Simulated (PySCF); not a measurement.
Calculation: PBE-D3(BJ)/def2-TZVP // B3LYP-D3(BJ)/def2-TZVP (PySCF). Isolated molecules, 0 K electronic values unless said otherwise. 

Reference species (SMILES): `C1[C@H]2C[C@@H]12` (neutral, multiplicity 1).

```yaml
HOMO–LUMO gap: 6.77 eV
HOMO: -5.81 eV
dipole_moment: 0.72 D
```

Changed species: `CC1C=C1`.

Q: What does the change do to the HOMO–LUMO gap, HOMO and dipole moment?

A: the HOMO–LUMO gap falls by 1.64 eV, to 5.13 eV; the HOMO falls by 0.27 eV, to -6.08 eV; the dipole moment falls by 0.37 D, to 0.35 D.
